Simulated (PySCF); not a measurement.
Level of theory: PBE-D3(BJ)/def2-TZVP // B3LYP-D3(BJ)/def2-TZVP (PySCF 2.14.0). Gas-phase values, no solvent. Excitations are Tamm–Dancoff values on a coarser integration grid. The basis has no diffuse functions, so Rydberg states are missing or too high.

Reference species (SMILES): `CC` (neutral, multiplicity 1).

```json
{
  "S1 oscillator strength": "0.000",
  "T1 excitation (TDA)": "8.56 eV",
  "HOMO–LUMO gap": "8.79 eV"
}
```

Changed species: `CC#CCC` (X = propynyl; the reference has X = H).

Predict the effect on the S1 oscillator strength, T1 excitation (TDA) and HOMO–LUMO gap.

the S1 oscillator strength stays essentially unchanged; the T1 excitation (TDA) drops by 3.13 eV, to 5.43 eV; the HOMO–LUMO gap drops by 2.60 eV, to 6.19 eV.
